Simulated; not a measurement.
The input, for the program:

```yaml
crystal:
  periodic: [false, false, false]
  atoms:
    - {symbol: Mo, position_ang: [0.000000, 0.000000, 0.000000]}
    - {symbol: Cl, position_ang: [0.000000, 0.000000, 2.637200]}
basis:
  gaussian: {orbitals: def2-SVP}
total_charge: 1
magnetization: {spin_polarized: true, initial_magnetization: 4}
correlation: {method: ccsdt_q, electrons: outside_noble_gas}
```

```sh
$ dft run in.yaml --threads 1 --pin off --events-out ev --progress --plain --max-ram 2393MiB
```

The program prints:

```
806 factors; integrals over basis functions are off by at most 1.3e-7 eV
mean field evaluation 1: about -14325.5193 eV, gradient 2.2e1 eV
mean field evaluation 2: about -14325.5918 eV, gradient 2.2e1 eV
mean field evaluation 4: about -14329.4313 eV, gradient 3.5e0 eV
mean field evaluation 8: about -14330.0669 eV, gradient 5.4e-1 eV
mean field evaluation 16: about -14330.0804 eV, gradient 1.7e-5 eV
mean field evaluation 32: about -14330.8665 eV, gradient 6.9e-2 eV
mean field evaluation 64: about -14330.8687 eV, gradient 5.5e-3 eV
mean field evaluation 96: about -14329.6763 eV, gradient 2.1e0 eV
mean field evaluation 128: about -14330.0804 eV, gradient 2.7e-6 eV
mean field evaluation 160: about -14329.0027 eV, gradient 6.2e0 eV
...
mean field -14330.86869479 eV, -526.6497107220 hartree, gradient 5.0e-6 eV, S^2 6.929608; 26 other end points of the search recorded, 0 dependent functions left out
determinant -14330.86869479 eV, -526.6497107220 hartree, with singles and doubles -14336.13312127 eV, -526.8431748265 hartree
determinant -14330.86655766 eV, -526.6496321839 hartree, with singles and doubles -14336.33532277 eV, -526.8506055947 hartree
determinant -14330.48278716 eV, -526.6355288782 hartree, with singles and doubles -14336.06659534 eV, -526.8407300439 hartree
determinant -14330.08040041 eV, -526.6207414379 hartree, with singles and doubles -14335.47608460 eV, -526.8190291742 hartree
determinant -14329.11593865 eV, -526.5852981219 hartree, with singles and doubles -14333.95674339 eV, -526.7631944149 hartree
determinant -14328.96862375 eV, -526.5798843991 hartree, with singles and doubles -14333.82270350 eV, -526.7582685397 hartree
determinant -14328.81994200 eV, -526.5744204456 hartree, with singles and doubles -14333.61958656 eV, -526.7508041298 hartree
determinant -14328.81671631 eV, -526.5743019037 hartree, with singles and doubles -14333.59785993 eV, -526.7500056908 hartree
determinant -14328.79073618 eV, -526.5733471515 hartree, with singles and doubles -14334.19488743 eV, -526.7719460467 hartree
determinant -14328.78352329 eV, -526.5730820827 hartree, with singles and doubles -14334.18364891 eV, -526.7715330386 hartree
determinant -14328.73188965 eV, -526.5711845813 hartree, with singles and doubles -14333.44706574 eV, -526.7444641064 hartree
determinant -14328.67352425 eV, -526.5690396925 hartree, with singles and doubles -14334.21532963 eV, -526.7726972837 hartree
determinant -14328.44397273 eV, -526.5606038298 hartree, with singles and doubles -14334.19030132 eV, -526.7717775105 hartree
determinant -14330.86869479 eV, -526.6497107220 hartree, with singles and doubles -14336.15541814 eV, -526.8439942217 hartree
determinant -14330.86655766 eV, -526.6496321839 hartree, with singles and doubles -14336.34226749 eV, -526.8508608084 hartree
determinant -14330.48278716 eV, -526.6355288782 hartree, with singles and doubles -14336.10297695 eV, -526.8420670434 hartree
9 core orbitals not correlated: weight in the atoms' cores, before any rotation towards them, 0.999 or more for the frozen orbitals, at most 0.000 for the correlated occupied ones
reference -14330.86655766 eV, -526.6496321839 hartree; 8, 4 occupied and 32, 36 virtual orbitals, 806 factors
second order -4.86921916 eV of doubles, -0.00000000 eV of singles
...
cycle  22  -5.69711978 eV  change    7.0e-6 eV  update   1.5e-5
cycle  23  -5.69711561 eV  change    4.2e-6 eV  update   8.9e-6
cycle  24  -5.69711240 eV  change    3.2e-6 eV  update   6.8e-6
cycle  25  -5.69710677 eV  change    5.6e-6 eV  update   4.4e-6
cycle  26  -5.69710518 eV  change    1.6e-6 eV  update   3.0e-6
cycle  27  -5.69710451 eV  change    6.7e-7 eV  update   2.0e-6
cycle  28  -5.69710364 eV  change    8.7e-7 eV  update   1.4e-6
cycle  29  -5.69710303 eV  change    6.1e-7 eV  update   1.1e-6
cycle  30  -5.69710260 eV  change    4.3e-7 eV  update   8.6e-7
cycle  31  -5.69710211 eV  change    4.9e-7 eV  update   6.3e-7
perturbative correction -0.02810821 eV, -0.0010329575 hartree
Total energy: -14336.59176798 eV, -526.8600297823 hartree
```

The determinant's ⟨S²⟩ is 6.13 against 6.00 for a pure state.

Ran on 1 thread of Arm Neoverse V1, shared host: 74 s wall, 0.46 GiB peak host memory.
